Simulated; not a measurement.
Rock-salt SrTe was calculated with LDA (plane waves, PAW).

Run with plane-wave cutoff 520 eV, 10×10×10 k mesh, scalar-relativistic PAW data made under PBE.

The cell has the measured lattice: a = 6.6400 Å, b = 6.6400 Å, c = 6.6400 Å, α = 90.00°, β = 90.00°, γ = 90.00°.

Q: Estimate the Voigt–Reuss–Hill bulk modulus, elastic constant C11, elastic constant C44 and elastic constant C12 that the calculation returns.

A: 
- Voigt–Reuss–Hill bulk modulus: 31.2 GPa
- elastic constant C11: 75.4 GPa
- elastic constant C44: 15.7 GPa
- elastic constant C12: 9.18 GPa

Note: the cell isn't this level's own, so it is under some stress, which shifts stiffness and frequencies.

Elastic constants are with the ions relaxed.

Spin–orbit coupling is not included.

The computed numbers hold no vibrational or temperature effects.
